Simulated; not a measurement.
## How far each method lies from UCCSDT(Q) for CHAl₂⁺ (H-bridged), quintet

Geometry: that of the CHAl2 (H-bridged), quartet, kept fixed.

```xyz
4

Al    0.0000    0.0958    1.8751
Al    0.0000   -0.3094   -0.7484
C     0.0000    0.3797   -2.5656
H     0.0000    1.1941    0.4124
```

Basis cc-pVDZ. Only valence electrons are correlated (noble-gas cores frozen), which leaves 10 electrons in 44 orbitals. Prefix R: restricted or restricted open-shell reference; prefix U: unrestricted.

Full CI isn't at hand for all of this; UCCSDT(Q) serves as the reference, and is uncertain by about the last step of the cluster series. The frozen core follows each run's orbitals, which can shift R against U totals by a few meV.

Unrestricted rows (U) aren't spin-pure: their determinants' ⟨S²⟩ exceeds S(S+1) by up to 0.14, so they mix in states of higher spin. For open shells CISD is restricted-active-space CI with the open shells as a complete middle space.

```
UHF ⟨S²⟩                          : 6.135
T1 diagnostic (RCCSD)             : 0.0393
largest doubles amplitude (RCCSD) : 0.064
T1 diagnostic (UCCSD)             : 0.0534
```

```tsv
level	E − E(UCCSDT(Q)) (kJ/mol)	share of correlation (%)	wall time
RHF	502.4	0.00	–
UHF	483.8	3.70	–
RMP2	133.9	73.35	–
UMP2	138.8	72.37	–
CISD	58.5	88.35	49 s
RCCSD	20.9	95.85	–
UCCSD	20.8	95.86	–
RCCSD(T)	5.8	98.84	56 s
UCCSD(T)	6.0	98.82	29 s
BCCD(T)	5.7	98.87	41 s
RCCSDT	1.0	99.80	–
UCCSDT	1.0	99.81	–
RCCSDT(Q)	0.2	99.97	2.3 min
```

The correlation energy at UCCSDT(Q), counted from RHF, is -5.207 eV. That run took 2 min on 1 thread of Intel Xeon, shared host.

Times hold each run's SCF and search for its determinant on a shared host, so for small cases they say little of a method's own cost; they ran on 1 thread of Intel Xeon.
